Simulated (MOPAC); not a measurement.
MOPAC input (PM3):

```
PM3 FORCE THERMO(298,298) PRECISE LET UHF MS=0.5 GEO-OK AUX(PRECISION=9) THREADS=1
CHO

C    -0.00191205 1    0.56656883 1   -0.00026118 1
O     0.10041235 1   -0.59477955 1   -0.00139151 1
H    -0.81768536 1    1.28719152 1    0.01317399 1
```

From the last part of the output:

```
     H    3   4.378170   0.499373   4.632883

          HEAT OF FORMATION =     -10.232811 KCALS/MOLE

          ZERO POINT ENERGY       8.529 KCAL/MOL

           NORMAL COORDINATE ANALYSIS (Total motion = 1 Angstrom)

   Root No.       1         2         3

                 1 A'      2 A'      3 A'

                 924.1    2123.3    2918.9

   x  C    1   -0.0182    0.3188   -0.0810
   y  C    1   -0.1125    0.0271    0.0494
   z  C    1    0.0000   -0.0000   -0.0000
   x  O    2   -0.0246   -0.2578    0.0198
   y  O    2    0.0488   -0.0011    0.0007
   z  O    2   -0.0000    0.0000   -0.0000
   x  H    3    0.6085    0.2926    0.6506
   y  H    3    0.5664   -0.3045   -0.6003
   z  H    3   -0.0000    0.0000    0.0000

           MASS-WEIGHTED COORDINATE ANALYSIS (NORMAL COORDINATES)

   Root No.       1         2         3

                 1 A'      2 A'      3 A'

                 924.1    2123.3    2918.9

   x  C    1   -0.0666    0.7027   -0.2953
   y  C    1   -0.4110    0.0597    0.1800
   z  C    1    0.0000   -0.0000   -0.0000
   x  O    2   -0.1039   -0.6557    0.0835
   y  O    2    0.2057   -0.0029    0.0031
   z  O    2   -0.0000    0.0000   -0.0000
   x  H    3    0.6438    0.1868    0.6868
   y  H    3    0.5992   -0.1944   -0.6338
   z  H    3   -0.0000    0.0000    0.0000

          DESCRIPTION OF VIBRATIONS

 VIBRATION          1    1A'         ATOM PAIR     ENERGY CONTRIBUTION    RADIAL
 FREQUENCY           924.14         C 1 -- H 3         +91.1% ( 96.0%)      2.1%
 TRANSITION DIPOLE   0.4184         C 1 -- O 2          +8.9% ( 30.0%)      0.4%
 TRAVEL (Ang.)       0.2689
 REDUCED MASS        1.0092
 EFFECTIVE MASS      2.7819
 FORCE CONSTANT      0.5078

 VIBRATION          2    2A'         ATOM PAIR     ENERGY CONTRIBUTION    RADIAL
 FREQUENCY          2123.30         C 1 -- O 2         +74.7% ( 99.0%)     99.8%
 TRANSITION DIPOLE   2.5462         C 1 -- H 3         +25.3% ( 57.6%)     12.0%
 TRAVEL (Ang.)       0.0732
 REDUCED MASS        5.9341
 EFFECTIVE MASS     13.1602
 FORCE CONSTANT     15.7625

 VIBRATION          3    3A'         ATOM PAIR     ENERGY CONTRIBUTION    RADIAL
 FREQUENCY          2918.93         C 1 -- H 3         +95.2% ( 99.4%)     99.5%
 TRANSITION DIPOLE   0.5337         C 1 -- O 2          +4.8% ( 22.3%)     82.1%
 TRAVEL (Ang.)       0.1566
 REDUCED MASS        0.9415
 EFFECTIVE MASS      1.9655
 FORCE CONSTANT      4.7262

      SYMMETRY NUMBER FOR POINT-GROUP Cs  =  1

          SYSTEM IS A GROUND STATE

 CHO

          MOLECULE IS NOT LINEAR

          THERE ARE  3 GENUINE VIBRATIONS IN THIS SYSTEM
          THIS THERMODYNAMICS CALCULATION IS LIMITED TO
          MOLECULES WHICH HAVE NO INTERNAL ROTATIONS

                    CALCULATED THERMODYNAMIC PROPERTIES
                                          *
   TEMP. (K)   PARTITION FUNCTION   H.O.F.    ENTHALPY  HEAT CAPACITY ENTROPY
                                   KCAL/MOL   CAL/MOLE    CAL/K/MOL  CAL/K/MOL

 298.00  VIB.     0.1012D+01                    31.0704     0.4750     0.1274
         ROT.     0.5952D+03                   888.2803     2.9808    15.6770
         INT.     0.6022D+03                   919.3507     3.4558    15.8044
         TRA.     0.1511D+27                  1480.4672     4.9680    36.0278
         TOT.                      -10.233    2399.8179     8.4238    51.8322

   *: NOTE: HEATS OF FORMATION ARE RELATIVE TO THE
            ELEMENTS IN THEIR STANDARD STATE AT 298K
              (=  Standard Enthalpy of Formation).

            Hvib:  Zero-point energy is not included.
                   frequencies of less than zero cm-1 are not included.
            Hrot = (3/2)RT
            Htra = (3/2)RT + pV = (5/2)RT

            Heat capacity is Cp, not Cv

          For more information, see: HTTP://OpenMOPAC.net/Manual/thermochemistry.html

           FORCE CONSTANT IN CARTESIAN COORDINATES (Millidynes/A)

    ATOM   CHEMICAL       X               Y               Z
   NUMBER   SYMBOL  FORCE CONSTANT  FORCE CONSTANT  FORCE CONSTANT

      1       C       21.037351        3.089115        0.005024
      2       O       18.920967        0.344233        0.000542
      3       H        2.690219        2.315776        0.000557

 **********************
 *                    *
 * JOB ENDED NORMALLY *
 *                    *
 **********************

 == MOPAC DONE ==
```
